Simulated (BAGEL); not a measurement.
# triplet C2H4: levels of theory compared

Aim: a comparison of 5 runs (UHF/3-21G, ROHF/6-31G*, ROHF/def2-TZVP, UHF/def2-TZVP, CASPT2(12,12)/6-31G*) of triplet C2H4. 

Program for the calculation: BAGEL 1.2.2.

9 further runs of the same task are left out: 9 set aside as unsound or not needed.

**1. The molecule**

The species is C2H4 (6 atoms), meant as a triplet with charge 0. As SMILES of the parent species, `C=C`. The coordinates come from a PBE0-D4/def2-TZVP relaxation. That shape belongs to the parent species and isn't relaxed for this state.

Bond lengths: C1–C2 1.323 Å, C1–H3 1.085 Å, C1–H4 1.085 Å, C2–H5 1.085 Å, C2–H6 1.085 Å. Angles: C1–C2–H5 121.7°, C1–C2–H6 121.7°, C2–C1–H3 121.7°, C2–C1–H4 121.7°, H5–C2–H6 116.7°, H3–C1–H4 116.7°.

**2. The energy at UHF/3-21G (density fitting with cc-pvqz-jkfit) (run 1)**

hf.json reads:

```json
{ "bagel": [

{
  "title": "molecule",
  "basis": "3-21g",
  "df_basis": "cc-pvqz-jkfit",
  "angstrom": "true",
  "geometry": [
    { "atom": "C", "xyz": [      -0.087440,      -0.639940,      -0.142820 ] },
    { "atom": "C", "xyz": [       0.087490,       0.639940,       0.142810 ] },
    { "atom": "H", "xyz": [       0.031980,      -1.412740,       0.608940 ] },
    { "atom": "H", "xyz": [      -0.357440,      -0.969100,      -1.140500 ] },
    { "atom": "H", "xyz": [      -0.032090,       1.412740,      -0.608910 ] },
    { "atom": "H", "xyz": [       0.357510,       0.969090,       1.140480 ] }
  ]
},

{
  "title": "uhf",
  "nopen": 2
},

{
  "title": "print",
  "file": "orbitals.molden",
  "orbitals": "true"
}

]}
```

Started as:

```sh
BAGEL_NUM_THREADS=1 BAGEL hf.json > hf.out
```

Standard output:

```text
* using 1 threads per process

  ===============================================================
  ===============================================================

  *** Geometry ***

  { "atom" : "C", "xyz" : [     -0.165238,     -1.209311,     -0.269891 ] },
  { "atom" : "C", "xyz" : [      0.165332,      1.209311,      0.269872 ] },
  { "atom" : "H", "xyz" : [      0.060433,     -2.669692,      1.150730 ] },
  { "atom" : "H", "xyz" : [     -0.675464,     -1.831334,     -2.155233 ] },
  { "atom" : "H", "xyz" : [     -0.060641,      2.669692,     -1.150673 ] },
  { "atom" : "H", "xyz" : [      0.675596,      1.831315,      2.155195 ] },

  Number of auxiliary basis functions:      416

  Since a DF basis is specified, we compute 2- and 3-index integrals:
    o Being stored without compression. Storage requirement is 0.002 GB

  Number of basis functions:       26
  Number of electrons      :       16

    * METHOD: MOLECULE                             0.10

  *** Open-shell HF ***

  === Nuclear Repulsion ===
    33.4864174390

      * DIIS with orbital gradients will be used.

  === UHF iteration (3-21g) ===
      0        -77.43297176          0.04666929           0.01
      1        -77.46507719          0.00899911           0.01
      2        -77.46788241          0.00350157           0.01
      3        -77.46837203          0.00069088           0.01
      4        -77.46857658          0.00015562           0.01
      5        -77.46864968          0.00004143           0.01
      6        -77.46866522          0.00000360           0.01
      7        -77.46866587          0.00000164           0.01
      8        -77.46866605          0.00000018           0.01
      9        -77.46866605          0.00000003           0.01
     10        -77.46866605          0.00000001           0.01
    * SCF iteration converged.

    * S^2 (UHF) is 2.0195

    * Permanent dipole moment:
           (    0.000044,    -0.000006,    -0.000011) a.u.

    * METHOD: UHF                                  0.12

    * METHOD: PRINT                                0.00

  ===============================================================
```

It took 0.34 s on 1 thread of Arm Neoverse V1, shared host.

**3. The energy at ROHF/6-31G(d) (density fitting with cc-pvqz-jkfit, spherical functions) (run 2)**

input.json reads:

```json
{ "bagel": [

{
  "title": "molecule",
  "basis": "6-31gs.json",
  "df_basis": "cc-pvqz-jkfit",
  "angstrom": true,
  "geometry": [
    { "atom": "C", "xyz": [      -0.087440,      -0.639940,      -0.142820 ] },
    { "atom": "C", "xyz": [       0.087490,       0.639940,       0.142810 ] },
    { "atom": "H", "xyz": [       0.031980,      -1.412740,       0.608940 ] },
    { "atom": "H", "xyz": [      -0.357440,      -0.969100,      -1.140500 ] },
    { "atom": "H", "xyz": [      -0.032090,       1.412740,      -0.608910 ] },
    { "atom": "H", "xyz": [       0.357510,       0.969090,       1.140480 ] }
  ]
},

{ "title": "rohf", "nopen": 2 },

{ "title": "print", "file": "orbitals.molden", "orbitals": true }

]}
```

The basis set 6-31G* is read from a file made from the Basis Set Exchange's data (not shown).

Started as:

```sh
BAGEL_NUM_THREADS=1 BAGEL input.json > input.out
```

Standard output:

```text
* using 1 threads per process

  ===============================================================
  ===============================================================

  *** Geometry ***

  { "atom" : "C", "xyz" : [     -0.165238,     -1.209311,     -0.269891 ] },
  { "atom" : "C", "xyz" : [      0.165332,      1.209311,      0.269872 ] },
  { "atom" : "H", "xyz" : [      0.060433,     -2.669692,      1.150730 ] },
  { "atom" : "H", "xyz" : [     -0.675464,     -1.831334,     -2.155233 ] },
  { "atom" : "H", "xyz" : [     -0.060641,      2.669692,     -1.150673 ] },
  { "atom" : "H", "xyz" : [      0.675596,      1.831315,      2.155195 ] },

  Number of auxiliary basis functions:      416

  Since a DF basis is specified, we compute 2- and 3-index integrals:
    o Being stored without compression. Storage requirement is 0.004 GB

  Number of basis functions:       36
  Number of electrons      :       16

    * METHOD: MOLECULE                             0.11

  *** Open-shell HF ***

  === Nuclear Repulsion ===
    33.4864174390

      * DIIS with orbital gradients will be used.

  === ROHF iteration (6-31gs.json) ===
      0        -77.85286995          0.04099784           0.01
      1        -77.89124540          0.01000897           0.01
      2        -77.89433926          0.00379674           0.02
      3        -77.89466008          0.00077444           0.02
      4        -77.89469309          0.00009891           0.02
      5        -77.89469561          0.00001782           0.02
      6        -77.89469553          0.00000118           0.02
      7        -77.89469552          0.00000041           0.02
      8        -77.89469552          0.00000014           0.02
      9        -77.89469552          0.00000008           0.02
     10        -77.89469552          0.00000001           0.02
     11        -77.89469552          0.00000000           0.02
    * SCF iteration converged.

    * S^2 (ROHF) is 2.0000

    * Permanent dipole moment:
           (    0.000041,    -0.000006,    -0.000010) a.u.

    * METHOD: ROHF                                 0.22

    * METHOD: PRINT                                0.00

  ===============================================================
```

Run time: 0.46 s. Hardware: 1 thread of Arm Neoverse V1, shared host.

Runs 3 to 4 aren't shown in full; the table further down has their settings and results.

**4. A single-point energy at CASPT2(12,12)/6-31G(d) (density fitting with cc-pvqz-jkfit, spherical functions) (run 5)**

calc.json reads:

```json
{ "bagel" : [

{
  "title" : "molecule",
  "basis" : "6-31gs.json",
  "df_basis" : "cc-pvqz-jkfit",
  "angstrom" : true,
  "geometry" : [
    { "atom" : "C", "xyz" : [   -0.087440,   -0.639940,   -0.142820 ] },
    { "atom" : "C", "xyz" : [    0.087490,    0.639940,    0.142810 ] },
    { "atom" : "H", "xyz" : [    0.031980,   -1.412740,    0.608940 ] },
    { "atom" : "H", "xyz" : [   -0.357440,   -0.969100,   -1.140500 ] },
    { "atom" : "H", "xyz" : [   -0.032090,    1.412740,   -0.608910 ] },
    { "atom" : "H", "xyz" : [    0.357510,    0.969090,    1.140480 ] }
  ]
},
{
  "title" : "hf"
},
{
  "title" : "casscf",
  "nstate" : 1,
  "nact" : 12,
  "nclosed" : 2,
  "nspin" : 2,
  "maxiter" : 200,
  "natocc" : true
},
{
  "title" : "print",
  "file" : "orbitals.molden",
  "orbitals" : true
},
{
  "title" : "smith",
  "method" : "caspt2",
  "ms" : true,
  "xms" : true,
  "sssr" : true,
  "shift" : 0.0,
  "ncore" : 2
}

]}
```

The basis set 6-31G* is read from a file made from the Basis Set Exchange's data (not shown).

Started as:

```sh
BAGEL_NUM_THREADS=1 BAGEL calc.json > calc.out
```

Standard output:

```text
* using 1 threads per process

  ===============================================================
  ===============================================================

  *** Geometry ***

  { "atom" : "C", "xyz" : [     -0.165238,     -1.209311,     -0.269891 ] },
  { "atom" : "C", "xyz" : [      0.165332,      1.209311,      0.269872 ] },
  { "atom" : "H", "xyz" : [      0.060433,     -2.669692,      1.150730 ] },
  { "atom" : "H", "xyz" : [     -0.675464,     -1.831334,     -2.155233 ] },
  { "atom" : "H", "xyz" : [     -0.060641,      2.669692,     -1.150673 ] },
  { "atom" : "H", "xyz" : [      0.675596,      1.831315,      2.155195 ] },

  Number of auxiliary basis functions:      416

  Since a DF basis is specified, we compute 2- and 3-index integrals:
    o Being stored without compression. Storage requirement is 0.004 GB

  Number of basis functions:       36
  Number of electrons      :       16

    * METHOD: MOLECULE                             0.11

  *** RHF ***

  === Nuclear Repulsion ===
    33.4864174390

[... 8 lines left out ...]
    * SCF iteration converged.
[... 1 line left out ...]
    * Permanent dipole moment:
[... 22 lines left out ...]
    * Second-order optimization converged. *
[... 11 lines left out ...]
     * ci vector, state   0, <S^2> = 2.0000
       22222aa.....    -0.9708806576

    * METHOD: CASSCF                             280.83

    * METHOD: PRINT                                0.00

  === SMITH program ===

    * freezing 2 orbitals

    * Approximate memory requirement for SMITH calulation per MPI process:
      o Storage requirement for T-amplitude, lambda, and residual is 0.00 GB
      o Storage requirement for MO integrals is 0.00 GB
    * Calculating and saving rdm4f

    * Third and Fock-weighted fourth order RDM ( 1, 1) evaluation
      will be done with 11 passes

    * Zeroth order energy : state  0       -6.9983690233

    * CASPT2 iteration is performed using redundant basis

      ---- iteration ----

        0    -0.13362959     0.01008500      0.94
        1    -0.13542446     0.00120929      0.93
        2    -0.13546510     0.00015079      0.93
        3    -0.13546559     0.00001855      0.93
        4    -0.13546560     0.00000242      0.92
        5    -0.13546560     0.00000032      0.93

      -------------------

    * CASPT2 energy : state  0      -78.1313754918
        reference weight              0.9584494746

    * METHOD: SMITH                              303.09

  ===============================================================
```

Wall time 9.7 min (1 thread of Arm Neoverse V1, shared host); peak memory 14 GiB.

**5. The series**

| run | level | iteration cap | active rule | energy (Eh) | dipole moment (D) | ⟨S²⟩ | wall time |
| --- | --- | --- | --- | --- | --- | --- | --- |
| 1 | UHF/3-21G (density fitting with cc-pvqz-jkfit) | – | – | -77.468666 | 0.00 | 2.019 | 0.34 s |
| 2 | ROHF/6-31G* (density fitting with cc-pvqz-jkfit, spherical functions) | – | – | -77.894696 | 0.00 | 2.000 | 0.46 s |
| 3 | ROHF/def2-TZVP (density fitting with cc-pvqz-jkfit) | – | – | -77.929305 | 0.00 | 2.000 | 0.97 s |
| 4 | UHF/def2-TZVP (density fitting with cc-pvqz-jkfit) | – | – | -77.937998 | 0.00 | 2.020 | 0.99 s |
| 5 | CASPT2(12,12)/6-31G* (density fitting with cc-pvqz-jkfit, spherical functions) | 200 | valence | -78.131375 | – | – | 9.7 min |

**6. What came out**

```
           quantity         value
run 5: total energy  -78.13138 Eh
```

All runs together took 9.8 min, the longest 9.7 min.
